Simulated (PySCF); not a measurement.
Acid–base and redox partners of C=CC#N. Gas-phase values, no solvent. One relaxed conformer stands for each flexible species; it need not be the lowest. Strings in code marks are SMILES.

Level of theory: r2SCAN-D4/def2-TZVP run with PySCF. Delta-SCF ions had no search for a lower state. Excitations are Tamm–Dancoff values on a coarser integration grid. The basis has no diffuse functions, so Rydberg states are missing or too high.

```tsv
species	HOMO (eV)	T1 excitation (TDA) (eV)	S1 excitation (TDA) (eV)	vertical ionisation energy (Delta-SCF) (eV)
neutral parent (`C(=C)C#N`)	-7.53	3.53	[?]	10.66
proton added at C1 (`C[CH+]C#N` (not the most basic site))	-15.35	2.77	3.29	[?]
proton added at N4 (`C=CC#[NH+]`)	-13.54	3.49	6.05	[?]
H atom removed from C2 (`C=[C]C#N`)	–	–	–	–
```

Task: Fill in the missing entries.

Result: 
- neutral parent (`C(=C)C#N`), S1 excitation (TDA) (eV): 6.06
- proton added at C1 (`C[CH+]C#N` (not the most basic site)), vertical ionisation energy (Delta-SCF) (eV): 18.87
- proton added at N4 (`C=CC#[NH+]`), vertical ionisation energy (Delta-SCF) (eV): 16.76
